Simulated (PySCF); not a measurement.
**HNCO (isocyanic acid): levels of theory compared**

Wanted: a comparison of 6 runs (MP2/STO-3G, CCSDT(Q)/STO-3G, CCSDT/STO-3G, QCISD(T)/STO-3G, CISD/STO-3G, CCSD(T)/STO-3G) of HNCO (isocyanic acid). 

The results are computed with PySCF 2.14.0.

4 further runs of the same task are left out: 4 set aside as unsound or not needed.

**1. Starting point**

HNCO has 4 atoms, charge 0, and is taken as a singlet. SMILES: `N=C=O`. The shape is that of a PBE0-D4/def2-TZVP optimisation.

Bond lengths: N1–C2 1.208 Å, C2–O3 1.161 Å, N1–H4 1.004 Å. Angles: N1–C2–O3 173.0°, C2–N1–H4 125.4°.

**2. The energy at MP2/STO-3G (run 1)**

run.py reads:

```python
# N=C=O
from pyscf import gto, scf, mp

molecule = gto.M(
    atom='''
N      0.954312    -0.738505    -0.798598
C     -0.873620     0.303868     0.087683
O     -2.762402     1.219251     0.724521
H      2.681521    -0.784614    -0.013606
''',
    verbose=3,
    unit='bohr',
    spin=0,
    basis='sto-3g',
    max_memory=1860,
)

hf = scf.RHF(molecule)
hf.conv_tol = 1e-10
hf.kernel()
if not hf.converged:
    hf = hf.newton().run(hf.mo_coeff, hf.mo_occ)

pt = mp.MP2(hf, frozen=3).run()
energy = pt.e_tot
print(f'total energy: {energy:.8f} hartree')
```

The run is started by

```console
$ OMP_NUM_THREADS=1 python run.py
```

Log:

```text
converged SCF energy = -165.498274662857
E(RMP2) = -165.693318402422  E_corr = -0.195043739565069
E(SCS-RMP2) = -165.689398624815  E_corr = -0.191123961957509
total energy: -165.69331840 hartree
```

Run time: 0.83 s. Hardware: 1 thread of Arm Neoverse V1, shared host; peak memory 0.12 GiB.

**3. A single-point energy at CCSDT(Q)/STO-3G (run 2)**

input.py reads:

```python
# N=C=O
from pyscf import gto, scf, cc

molecule = gto.M(
    atom='N 0.505000 -0.390800 -0.422600; C -0.462300 0.160800 0.046400; O -1.461800 0.645200 0.383400; H 1.419000 -0.415200 -0.007200',
    max_memory=1860,
    charge=0,
    verbose=3,
    basis='sto-3g',
)

mf = scf.RHF(molecule)
mf.conv_tol = 1e-10
mf.kernel()
if not mf.converged:
    mf = mf.newton().run(mf.mo_coeff, mf.mo_occ)

mycc = cc.CCSDT(mf, frozen=3)
mycc.kernel()
e_bracket, e_q = mycc.ccsdt_q()
e_tot = mycc.e_tot + e_q
print('E(%s) = %.9f' % ('CCSDT(Q)', e_tot))
```

The run is started by

```console
$ OMP_NUM_THREADS=1 python input.py
```

Log:

```text
converged SCF energy = -165.498274653925
_make_eris_incore_RCCSDT

WARN: A large `blksize` is being used, which may cause large memory consumption
      for storing contraction intermediates. If memory is sufficient, consider using
      `pyscf.cc.rccsdt_highm.RCCSDT` instead.

RCCSDT converged
E(RCCSDT) = -165.7129737739471   E_corr = -0.21469912002227
E_corr(same-spin) = -0.0449540351458467
E_corr(oppo-spin) = -0.169745084876423
_make_eris_incore_RCCSDT
E(CCSDT(Q)) = -165.713094163
```

Run time: 2.3 s. Hardware: 1 thread of Arm Neoverse V1, shared host; peak memory 0.11 GiB.

**4. The energy at CCSDT/STO-3G (run 3)**

run.py reads:

```python
from pyscf import gto, cc

molecule = gto.Mole()
molecule.atom = '''
N        0.505000      -0.390800      -0.422600
C       -0.462300       0.160800       0.046400
O       -1.461800       0.645200       0.383400
H        1.419000      -0.415200      -0.007200
'''
molecule.charge = 0
molecule.verbose = 4
molecule.max_memory = 1860
molecule.basis = 'sto-3g'
molecule.build()

mf = molecule.RHF()
mf.conv_tol = 1e-10
mf.kernel()
if not mf.converged:
    mf = mf.newton().run(mf.mo_coeff, mf.mo_occ)

mycc = cc.CCSDT(mf, frozen=3)
mycc.kernel()
e_final = mycc.e_tot
print('Final energy', e_final)
```

The run is started by

```console
$ OMP_NUM_THREADS=1 python run.py
```

Log:

```text
PySCF version 2.14.0

[INPUT] num. atoms = 4
[INPUT] num. electrons = 22
[INPUT] charge = 0
[INPUT] spin (= nelec alpha-beta = 2S) = 0
[INPUT] symmetry False subgroup None
[INPUT] Mole.unit = angstrom
[INPUT] Symbol           X                Y                Z      unit          X                Y                Z       unit  Magmom
[INPUT]  1 N      0.505000000000  -0.390800000000  -0.422600000000 AA    0.954311692905  -0.738504969480  -0.798598260241 Bohr   0.0
[INPUT]  2 C     -0.462300000000   0.160800000000   0.046400000000 AA   -0.873620387386   0.303867960830   0.087683292180 Bohr   0.0
[INPUT]  3 O     -1.461800000000   0.645200000000   0.383400000000 AA   -2.762401648889   1.219251295569   0.724520996158 Bohr   0.0
[INPUT]  4 H      1.419000000000  -0.415200000000  -0.007200000000 AA    2.681521370758  -0.784614286919  -0.013606028097 Bohr   0.0

nuclear repulsion = 59.4805940974794
number of shells = 10
number of NR pGTOs = 48
number of NR cGTOs = 16
basis = sto-3g
ecp = {}

[... 41 lines left out ...]
converged SCF energy = -165.498274653925
[... 16 lines left out ...]
WARN: A large `blksize` is being used, which may cause large memory consumption
[... 12 lines left out ...]
Init t2, MP2 energy = -165.693318385920  E_corr(MP2) -0.195043731995
[... 16 lines left out ...]
RCCSDT converged
[... 3 lines left out ...]
Final energy -165.71297377394708
```

Run time: 1.5 s. Hardware: 1 thread of Arm Neoverse V1, shared host; peak memory 0.12 GiB.

Runs 4 to 5 aren't shown in full; the table further down has their settings and results.

**5. The energy at CCSD(T)/STO-3G (run 6)**

input.xyz reads:

```xyz
4
CHNO
N      0.505000    -0.390800    -0.422600
C     -0.462300     0.160800     0.046400
O     -1.461800     0.645200     0.383400
H      1.419000    -0.415200    -0.007200
```

input.py reads:

```python
from pyscf import gto, scf, cc

mol = gto.Mole()
mol.atom = 'input.xyz'
mol.basis = 'sto-3g'
mol.verbose = 4
mol.max_memory = 1860
mol.charge = 0
mol.build()

calc0 = scf.RHF(mol)
calc0.conv_tol = 1e-10
calc0.kernel()
if not calc0.converged:
    calc0 = calc0.newton().run(calc0.mo_coeff, calc0.mo_occ)

mycc = cc.CCSD(calc0, frozen=3)
mycc.kernel()
e_t = mycc.ccsd_t()
e_tot = mycc.e_tot + e_t
print('E(%s) = %.9f' % ('CCSD(T)', e_tot))
```

The run is started by

```console
$ OMP_NUM_THREADS=1 python input.py
```

Log:

```text
PySCF version 2.14.0

[INPUT] num. atoms = 4
[INPUT] num. electrons = 22
[INPUT] charge = 0
[INPUT] spin (= nelec alpha-beta = 2S) = 0
[INPUT] symmetry False subgroup None
[INPUT] Mole.unit = angstrom
[INPUT] Symbol           X                Y                Z      unit          X                Y                Z       unit  Magmom
[INPUT]  1 N      0.505000000000  -0.390800000000  -0.422600000000 AA    0.954311692905  -0.738504969480  -0.798598260241 Bohr   0.0
[INPUT]  2 C     -0.462300000000   0.160800000000   0.046400000000 AA   -0.873620387386   0.303867960830   0.087683292180 Bohr   0.0
[INPUT]  3 O     -1.461800000000   0.645200000000   0.383400000000 AA   -2.762401648889   1.219251295569   0.724520996158 Bohr   0.0
[INPUT]  4 H      1.419000000000  -0.415200000000  -0.007200000000 AA    2.681521370758  -0.784614286919  -0.013606028097 Bohr   0.0

nuclear repulsion = 59.4805940974794
number of shells = 10
number of NR pGTOs = 48
number of NR cGTOs = 16
basis = sto-3g
ecp = {}

[... 41 lines left out ...]
converged SCF energy = -165.498274653925
[... 1 line left out ...]
******** <class 'pyscf.cc.ccsd.CCSD'> ********
CC2 = 0
CCSD nocc = 8, nmo = 13
frozen orbitals 3
max_cycle = 50
direct = 0
conv_tol = 1e-07
conv_tol_normt = 1e-05
diis_space = 6
diis_start_cycle = 0
diis_start_energy_diff = 1e+09
Init t2, MP2 energy = -165.693318385919  E_corr(MP2) -0.19504373199464
Init E_corr(CCSD) = -0.195043731994707
cycle = 1  E_corr(CCSD) = -0.181769015573203  dE = 0.0132747164  norm(t1,t2) = 0.0860517
cycle = 2  E_corr(CCSD) = -0.197985334101657  dE = -0.0162163185  norm(t1,t2) = 0.029761
cycle = 3  E_corr(CCSD) = -0.195831006694526  dE = 0.00215432741  norm(t1,t2) = 0.0121135
cycle = 4  E_corr(CCSD) = -0.197648198606035  dE = -0.00181719191  norm(t1,t2) = 0.00417692
cycle = 5  E_corr(CCSD) = -0.197707626783139  dE = -5.94281771e-05  norm(t1,t2) = 0.00064794
cycle = 6  E_corr(CCSD) = -0.197696819823246  dE = 1.08069599e-05  norm(t1,t2) = 0.000279949
cycle = 7  E_corr(CCSD) = -0.197693099110641  dE = 3.7207126e-06  norm(t1,t2) = 4.87119e-05
cycle = 8  E_corr(CCSD) = -0.19769335014429  dE = -2.51033649e-07  norm(t1,t2) = 1.70373e-05
cycle = 9  E_corr(CCSD) = -0.197693445756591  dE = -9.56123006e-08  norm(t1,t2) = 6.23473e-06
CCSD converged
E(CCSD) = -165.6959680996814  E_corr = -0.1976934457565909
CCSD(T) correction = -0.0165079923558487
E(CCSD(T)) = -165.712476092
```

Wall time 0.84 s (1 thread of Arm Neoverse V1, shared host); peak memory 0.1 GiB.

**6. All runs side by side**

| run | level | energy (Eh) | dipole moment (D) of the reference | HOMO energy (eV) | LUMO energy (eV) | wall time |
| --- | --- | --- | --- | --- | --- | --- |
| 1 | MP2/STO-3G | -165.693318 | 1.79 | -9.16 | 8.02 | 0.83 s |
| 2 | CCSDT(Q)/STO-3G | -165.713094 | 1.79 | -9.16 | 8.02 | 2.3 s |
| 3 | CCSDT/STO-3G | -165.712974 | 1.79 | -9.16 | 8.02 | 1.5 s |
| 4 | QCISD(T)/STO-3G | -165.714352 | 1.79 | -9.16 | 8.02 | 1 s |
| 5 | CISD/STO-3G | -165.684607 | 1.79 | -9.16 | 8.02 | 0.87 s |
| 6 | CCSD(T)/STO-3G | -165.712476 | 1.79 | -9.16 | 8.02 | 0.84 s |

**7. Summary of results**

| quantity | value |
| --- | --- |
| run 6: total energy | -165.71248 Eh |
| run 6: dipole moment (Hartree–Fock density) | 1.79 D |
| run 6: HOMO energy (Hartree–Fock orbitals) | -9.16 eV |
| run 6: LUMO energy (Hartree–Fock orbitals) | 8.02 eV |
| run 6: HOMO–LUMO gap (Hartree–Fock orbitals) | 17.19 eV |
| run 6: correlation energy (3 core orbitals frozen) | -214.2 mEh |
| run 6: (T) correction | -16.51 mEh |
| run 6: T1 diagnostic | 0.020 |

What this shows: In runs 1, 2, 3, 4, 5, 6 the basis is minimal, so the values are rough. All runs together took 7.3 s, the longest 2.3 s.
